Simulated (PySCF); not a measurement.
Gas-phase reaction: 4 (CH3)2NH + CH2NH ⇌ 5 CH3NH2 + C4H6 (cyclic)

Energies from PySCF, thermal terms from the rigid-rotor harmonic-oscillator model, ideal gas at 1 bar. † marks an energy on the PBE0/def2-TZVP geometry and frequencies; other levels use their own. MP2 freezes the core. 6-31G* has spherical d functions here. All species are closed-shell singlets. B3LYP is the form with VWN-RPA correlation. CH2NH: computed as isolated molecules; such fragments, hydroxides, amides, oligomers or adducts are transient or little studied in the gas. MP2 isn't extrapolated to the basis-set limit.

B3LYP/6-31G* gives ΔH°(298 K) = 99 kJ.

Task: What do BLYP/def2-TZVP†, M06-2X/def2-TZVP†, MP2/def2-SVP† give?

Result: BLYP/def2-TZVP†: 44 kJ; M06-2X/def2-TZVP†: 54 kJ; MP2/def2-SVP†: 66 kJ. For scale, ΔH°(298 K) is 99 kJ at this level, 45 kJ at ωB97M-V/def2-TZVP†, and runs from 27 to 152 kJ over the 20 levels computed († marks an energy on the PBE0/def2-TZVP geometry).
